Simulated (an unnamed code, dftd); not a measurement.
Reaction: CHN (SMILES C#N) → CHN+ (parent SMILES C#N, doublet) + e-
Each species at its own B3LYP-D3(BJ)/def2-TZVP minimum (unnamed code).

Property: adiabatic ionisation energy (0 K, harmonic B3LYP-D3(BJ) zero-point energies), in eV. Open shells are spin-unrestricted; no spin-orbit coupling. Correlated methods leave the cores frozen. Rows without X2C or -DK are non-relativistic. CBS(X,Y): correlation extrapolated as X^-3, Hartree-Fock from the larger set (Q,5: extrapolated as (X+1)exp(-9√X)). A bracket is a step between two methods taken in the basis named. Functionals run without relativity, which enters their misses. Double hybrids freeze cores in their MP2 part. 'core' is core correlation in cc-pwCVTZ, 'X2C' scalar relativity in cc-pVTZ-DK, both at CCSD(T). The UHF reference of CHN+ (parent SMILES C#N, doublet) is spin-contaminated (<S^2> up to 0.04 over the pure value in the sets run).

Compared with CCSD(T)/CBS(cc-pVQZ,cc-pV5Z) + [CCSDT(Q) - CCSD(T)]/cc-pVTZ + [CCSDTQ - CCSDT(Q)]/cc-pVDZ + core + X2C (unnamed code): 13.60 eV.

Costs are rough ratios of core time, to one figure, on one kind of shared machine, summed over the single points of the molecules; atoms, geometries and frequencies are left out. The first row took roughly 4 core seconds; short runs hold start-up time.

```
level                                program  cost relative to the first row
----------------------------  --------------  ------------------------------
PBE0-D4/def2-TZVPD           unnamed + dftd4                               1
CAM-B3LYP-D3(BJ)/def2-TZVPD  unnamed + dftd3                               1
B2GP-PLYP-D4/def2-TZVPD      unnamed + dftd4                               2
CCSD(T)/cc-pVDZ                      unnamed                               2
CCSD(T)/cc-pVQZ                      unnamed                              20
CCSD(T)/CBS(cc-pVTZ,cc-pVQZ)         unnamed                              20
CCSDT(Q)/cc-pVTZ                     unnamed                              60
```

Task: Among the rows that cost no more than CCSD(T)/cc-pVDZ, which comes nearest?

Result: B2GP-PLYP-D4/def2-TZVPD.
```csv
level,difference (eV)
PBE0-D4/def2-TZVPD,-0.21
CAM-B3LYP-D3(BJ)/def2-TZVPD,-0.10
B2GP-PLYP-D4/def2-TZVPD,-0.08
CCSD(T)/cc-pVDZ,-0.51
CCSD(T)/cc-pVQZ,-0.08
"CCSD(T)/CBS(cc-pVTZ,cc-pVQZ)",-0.01
CCSDT(Q)/cc-pVTZ,-0.20
```
